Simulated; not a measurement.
## Reading a saddle point

A first-order saddle point of AlNH6, singlet, PBE0-D4/def2-TZVP, with one imaginary mode of 1267i cm⁻¹:

Al1  (-0.360, -0.740, 0.425)
N2  (-0.100, 0.847, -0.588)
H3  (-0.538, -2.050, -0.448)
H4  (-0.994, -0.504, 1.858)
H5  (1.043, 0.289, 0.012)
H6  (1.421, -0.447, 0.582)
H7  (-0.101, 0.847, -1.598)
H8  (-0.369, 1.757, -0.242)
(Å)

Computed with an electronic-structure code (basis: def2-TZVPP and def2-QZVPP); correlated methods freeze the cores. Extrapolation: Hartree–Fock as exp(−7.88 √X), correlation as X^−2.97.

Which contacts change along the imaginary mode, and what lies on either side? (A judgement: the text doesn't fix the answer.)

By the calculation: The step is AlNH₄ ([NH2][AlH2]) + H₂ → AlH₃ + NH₃ (still joined by a long Al–N bond), with the molecules in contact on both sides. Shortening one way: Al1–H6, N2–H5; lengthening the same way: Al1–N2, H5–H6.
```json
{"pair": "Al1–H6", "one side (Å)": "2.69", "saddle (Å)": "1.81", "other side (Å)": "1.60"}
{"pair": "N2–H5", "one side (Å)": "3.09", "saddle (Å)": "1.41", "other side (Å)": "1.01"}
{"pair": "Al1–N2", "one side (Å)": "1.77", "saddle (Å)": "1.90", "other side (Å)": "2.06"}
{"pair": "H5–H6", "one side (Å)": "0.75", "saddle (Å)": "1.00", "other side (Å)": "3.02"}
```

Which side is lower, and how far does the saddle lie above each? (An estimate is asked for; the value comes from the calculation.)

Computed: The side with Al1–H6, N2–H5 short is lower by 0.393 eV; the saddle lies 1.386 eV above it and 0.992 eV above the other (CCSD(T) at an estimated basis limit (MP2 extrapolated from triple and quadruple zeta, plus CCSD(T) − MP2 in triple zeta); electronic energies).

No T1 diagnostic of these runs exceeds 0.013.

Labels in which every atom is bracketed show which atoms are joined, not bond orders.

For scale, one of the runs: CCSD(T)/def2-TZVPP, 157 basis functions, launched by `dft run in.yaml --threads 2 --pin off --events-out ev --progress --plain --max-ram 4352MiB`. Hardware: 2 CPU threads of an Arm Neoverse V1, shared host. Wall time 10 s; peak host memory 1 GiB.
